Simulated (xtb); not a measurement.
xtb input (GFN2-xTB):

```bash
xtb mol.xyz --gfn 2 --sp --chrg -1 --uhf 0
```
mol.xyz:
```
8

C      1.04927885    -0.58527834     0.04637878
C     -0.00995392     0.50709806     0.03465196
O     -1.29849738     0.08458737    -0.10215282
H      0.03307897     1.12810814     0.95086167
H      0.17606814     1.24831543    -0.76718230
H      2.04743003    -0.15600391     0.15948807
H      0.87458400    -1.27550716     0.87275301
H      1.02086827    -1.15252975    -0.88488227
```

End of the output:

```
         :::::::::::::::::::::::::::::::::::::::::::::::::::::
         ::                     SUMMARY                     ::
         :::::::::::::::::::::::::::::::::::::::::::::::::::::
         :: total energy             -11.031402311433 Eh    ::
         :: gradient norm              0.069992314630 Eh/a0 ::
         :: HOMO-LUMO gap             10.673098766099 eV    ::
         ::.................................................::
         :: SCC energy               -11.135902643647 Eh    ::
         :: -> isotropic ES            0.218218098204 Eh    ::
         :: -> anisotropic ES          0.004959537059 Eh    ::
         :: -> anisotropic XC         -0.002326538280 Eh    ::
         :: -> dispersion             -0.003412723767 Eh    ::
         :: repulsion energy           0.104500332214 Eh    ::
         :: add. restraining           0.000000000000 Eh    ::
         :: total charge              -1.000000000000 e     ::
         :::::::::::::::::::::::::::::::::::::::::::::::::::::

           -------------------------------------------------
          |                Property Printout                |
           -------------------------------------------------

    * Orbital Energies and Occupations

         #    Occupation            Energy/Eh            Energy/eV
      -------------------------------------------------------------
         1        2.0000           -0.4101740             -11.1614
         2        2.0000           -0.3660724              -9.9613
         3        2.0000           -0.3322776              -9.0417
         4        2.0000           -0.3052429              -8.3061
         5        2.0000           -0.2973373              -8.0910
         6        2.0000           -0.2622110              -7.1351
         7        2.0000           -0.2422390              -6.5917
         8        2.0000           -0.1923099              -5.2330
         9        2.0000           -0.0674967              -1.8367
        10        2.0000           -0.0618424              -1.6828 (HOMO)
        11                          0.3303867               8.9903 (LUMO)
        12                          0.3362624               9.1502
        13                          0.3391373               9.2284
        14                          0.3660199               9.9599
Note: The following floating-point exceptions are signalling: IEEE_DENORMAL
normal termination of xtb
        15                          0.4396648              11.9639
        16                          0.4578771              12.4595
        17                          0.5147019              14.0058
      -------------------------------------------------------------
                  HL-Gap            0.3922292 Eh           10.6731 eV
             Fermi-level            0.1342721 Eh            3.6537 eV

     #   Z          covCN         q      C6AA      α(0)
     1   6 C        3.749    -0.079    22.078     6.702
     2   6 C        3.672     0.165    18.167     6.109
     3   8 O        0.853    -0.836    32.710     7.668
     4   1 H        0.922    -0.101     5.586     3.696
     5   1 H        0.922    -0.101     5.586     3.696
     6   1 H        0.924    -0.040     3.862     3.073
     7   1 H        0.924    -0.004     3.124     2.764
     8   1 H        0.924    -0.004     3.124     2.764

 Mol. C6AA /au·bohr⁶  :        616.674818
 Mol. C8AA /au·bohr⁸  :      11913.012898
 Mol. α(0) /au        :         36.471694

Wiberg/Mayer (AO) data.
largest (>0.10) Wiberg bond orders for each atom

 ---------------------------------------------------------------------------
     #   Z sym  total        # sym  WBO       # sym  WBO       # sym  WBO
 ---------------------------------------------------------------------------
     1   6 C    3.983 --     8 H    0.990     7 H    0.990     6 H    0.987
                             2 C    0.969
     2   6 C    3.978 --     3 O    1.124     1 C    0.969     5 H    0.943
                             4 H    0.943
     3   8 O    1.255 --     2 C    1.124
     4   1 H    0.990 --     2 C    0.943
     5   1 H    0.990 --     2 C    0.943
     6   1 H    0.998 --     1 C    0.987
     7   1 H    1.000 --     1 C    0.990
     8   1 H    1.000 --     1 C    0.990
 ---------------------------------------------------------------------------

Topologies differ in total number of bonds
Writing topology from bond orders to xtbtopo.mol

molecular dipole:
                 x           y           z       tot (Debye)
 q only:        1.683      -0.311       0.118
   full:        2.130      -0.234       0.161       5.461
molecular quadrupole (traceless):
                xx          xy          yy          xz          yz          zz
 q only:       -5.175       0.724       2.261      -0.627       0.011       2.915
  q+dip:       -7.036       0.399       3.200      -0.883      -0.017       3.836
   full:       -6.540       0.578       3.006      -0.804       0.006       3.534

           -------------------------------------------------
          | TOTAL ENERGY              -11.031402311433 Eh   |
          | GRADIENT NORM               0.069992314630 Eh/α |
          | HOMO-LUMO GAP              10.673098766099 eV   |
           -------------------------------------------------

------------------------------------------------------------------------
------------------------------------------------------------------------
 total:
 SCF:
```
